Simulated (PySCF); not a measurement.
# U-r2SCAN/def2-SVPD run of C3H3 (propargyl radical)

What is the energy change on altering one bond length of C3H3 (propargyl radical) at U-r2SCAN/def2-SVPD? The job is set up through a Python script.

The calculation is run with PySCF 2.14.0.

5 further runs of the same task are left out: 5 set aside as unsound or not needed.

## (1) The system as given

C3H3: 6 atoms, total charge 0, spin state doublet. As SMILES, `[CH]=C=C`. The shape is that of a GFN2-xTB optimisation.

Bond lengths: C1–C2 1.219 Å, C2–C3 1.352 Å, C1–H4 1.049 Å, C3–H5 1.075 Å, C3–H6 1.075 Å. Angles: C1–C2–C3 180.0°, C2–C1–H4 179.8°, C2–C3–H5 120.7°, C2–C3–H6 120.7°, H5–C3–H6 118.7°.

## (2) A single-point energy at U-r2SCAN/def2-SVPD

job.py reads:

```python
from pyscf import gto, dft

mol = gto.M(
    atom=[
    ('C', (-1.292660, -0.369350, -0.657880)),
    ('C', (-0.239960, -0.068180, -0.121770)),
    ('C', (0.927500, 0.266680, 0.472090)),
    ('H', (-2.197040, -0.631850, -1.119050)),
    ('H', (1.851370, 0.231880, -0.076190)),
    ('H', (0.950790, 0.570810, 1.502800)),
],
    verbose=3,
    spin=1,
    max_memory=1860,
    charge=0,
    basis='def2-svpd',
)

mf = dft.UKS(mol)
mf.xc = 'r2scan'
mf.grids.level = 5
mf.conv_tol = 1e-10
mf.kernel()
if not mf.converged:
    mf = mf.newton().run(mf.mo_coeff, mf.mo_occ)

e_final = mf.e_tot
print('E(%s) = %.9f' % ('R2SCAN', e_final))
```

On the command line:

```console
OMP_NUM_THREADS=1 python job.py
```

Standard output:

```text
WARN: HOMO -0.226385038840481 >= LUMO -0.226385038840484

converged SCF energy = -115.84466518609  <S^2> = 0.78263661  2S+1 = 2.0323746
E(R2SCAN) = -115.844665186
```

Wall time 59 s (1 thread of Arm Neoverse V1, shared host); peak memory 0.48 GiB.

## (3) The distorted shape, same level

calc.py reads:

```python
from pyscf import gto, dft

mol = gto.Mole()
mol.atom = '''
C     -3.315681    -0.665089    -0.725177
C     -1.326367    -0.095960     0.287924
C      0.879813     0.536833     1.410157
H     -5.024712    -1.161142    -1.596662
H      3.498582     0.438190    -0.143978
H      0.923825     1.111556     3.357917
'''
mol.verbose = 3
mol.basis = 'def2-svpd'
mol.unit = 'bohr'
mol.charge = 0
mol.spin = 1
mol.max_memory = 1860
mol.build()

myscf = dft.UKS(mol, xc='r2scan')
myscf.grids.level = 5
myscf.conv_tol = 1e-10
myscf.kernel()
if not myscf.converged:
    myscf = myscf.newton().run(myscf.mo_coeff, myscf.mo_occ)

e_tot = myscf.e_tot
print('Final energy', e_tot)
```

On the command line:

```console
OMP_NUM_THREADS=1 python calc.py
```

Standard output:

```text
converged SCF energy = -115.772134671383  <S^2> = 0.79509254  2S+1 = 2.0445953
Final energy -115.7721346713831
```

It took 66 s on 1 thread of Arm Neoverse V1, shared host; peak memory 0.48 GiB.

## (4) Results

At U-r2SCAN/def2-SVPD:

| quantity | value |
| --- | --- |
| first shape: total energy | -115.84467 Eh |
| first shape: dipole moment | 0.16 D |
| first shape: HOMO energy (highest over α and β) | -5.54 eV |
| first shape: LUMO energy (lowest over α and β) | -2.93 eV |
| first shape: ⟨S²⟩ | 0.783 |
| distorted shape: total energy | -115.77213 Eh |
| distorted shape: dipole moment | 0.26 D |
| distorted shape: HOMO energy (highest over α and β) | -5.63 eV |
| distorted shape: LUMO energy (lowest over α and β) | -2.95 eV |
| distorted shape: ⟨S²⟩ | 0.795 |
| energy change with the C3–H5 bond stretched from 1.075 to 1.612 Å | 1.974 eV |

In words: With the C3–H5 bond stretched from 1.075 to 1.612 Å the energy rises by 1.97 eV (190 kJ/mol). The first shape isn't relaxed at this level, so the change isn't measured from a minimum. Mulliken charges (first shape) run from -0.78 on C1 to +1.13 on C2; in a basis this large or diffuse they mean little. Mulliken charges (distorted shape) run from -0.76 on C1 to +1.09 on C2; in a basis this large or diffuse they mean little.
